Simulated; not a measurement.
# Counterpoise correction, worked out

The pair of CO (SMILES [C-]#[O+], atoms 1–2) and CH$_{3}$NO (SMILES NC=O, atoms 3–8), both closed shells, in one local arrangement (a lower one may exist), relaxed at PBE0-D4/def2-TZVP:

```
8
angstrom
C -0.1404 -0.3728 -2.4195
O 0.3963 0.1420 -3.2600
N -0.5033 -0.4745 0.8792
C 0.3933 0.5237 1.0081
O 0.9619 1.0660 0.0896
H -0.7317 -0.8092 -0.0437
H -0.9421 -0.8843 1.6827
H 0.5660 0.8092 2.0636
```

Computed with an electronic-structure code (basis: def2-TZVPPD); correlated methods freeze the cores.

MP2 total energies in eV:

| system | geometry | basis functions | energy |
| --- | --- | --- | --- |
| pair | pair | all | -7694.27810 |
| CO | as in the pair | all (partner as ghosts) | -3078.70042 |
| CH$_{3}$NO | as in the pair | all (partner as ghosts) | -4615.48406 |
| CO | as in the pair | its own | -3078.69020 |
| CH$_{3}$NO | as in the pair | its own | -4615.47811 |
| CO | free (PBE0-D4 minimum) | its own | -3078.69234 |
| CH$_{3}$NO | free (PBE0-D4 minimum) | its own | -4615.47757 |

(1) Work out the interaction energy with and without the counterpoise correction, the superposition error, and the binding energy from the relaxed fragments.

No T1 diagnostic of these runs exceeds 0.020.

## Answers

(1) Without correction: -7694.27810 − (-3078.69020) − (-4615.47811) = -0.10979 eV.
With correction (each fragment in the whole basis): -7694.27810 − (-3078.70042) − (-4615.48406) = -0.09362 eV = -2.16 kcal/mol.
The superposition error is the difference, 0.01617 eV, 15 % of the uncorrected value: each fragment borrows its partner's functions.
Deformation from the free shapes: 0.00214 eV for CO and -0.00054 eV for CH$_{3}$NO (a small negative value is possible, since the free shapes are minima of another method).
Binding energy from relaxed fragments: -0.09362 + 0.00214 + (-0.00054) = -0.09202 eV = -2.12 kcal/mol (electronic, without zero-point energy; negative means bound). For comparison, the corrected interaction energy by CCSD(T) at an estimated basis limit (MP2 extrapolated from triple and quadruple zeta, plus CCSD(T) − MP2 in triple zeta) is -0.100 eV.

For scale, one of the runs: CCSD(T)/def2-TZVPPD, 242 basis functions, launched by `dft run in.yaml --threads 4 --pin off --events-out ev --progress --plain --max-ram 9574MiB`. Hardware: 4 CPU threads of an Arm Neoverse V1, shared host. Wall time 2.1 min; peak host memory 5.1 GiB.
